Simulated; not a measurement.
Basis-set extrapolation for `N#CCOCF` (PBE0-D4/def2-TZVP geometry, frozen core, the Gaussian-basis code of the program). Multiplicity 1, RHF reference.

|  | def2-TZVPP | def2-QZVPP |
| --- | --- | --- |
| HF | -344.797965 | -344.812868 |
| MP2 correlation | -1.150085 | -1.237027 |
| CCSD(T) correlation | -1.218456 | not run |

Energies in hartree. Use E(X) = E(∞) + A·exp(−7.88·√X) for Hartree–Fock and E(X) = E(∞) + B·X^(−2.97) for correlation, with X = 3 and 4, and add CCSD(T) minus MP2 of the smaller set to the MP2 limit.

Question: What is the CCSD(T) energy at the basis-set limit?

Answer: HF limit: -344.812868 + (-0.014903) × 0.13774 = -344.81492. MP2 limit: -1.237027 + (-0.086942) × 0.74074 = -1.30143. Higher-order term: -1.218456 − (-1.150085) = -0.06837. Total: -346.18472 hartree, 441.9 kJ/mol below CCSD(T)/def2-TZVPP.

Wall-clock times of runs on this molecule (10 atoms): PBE0-D4/def2-TZVPP single point, 2.1 s; CCSD(T)/def2-TZVPP single point, 2.5 min. They ran on 4 threads of Arm Neoverse V2. The hosts were shared with other jobs. The program was a development build.
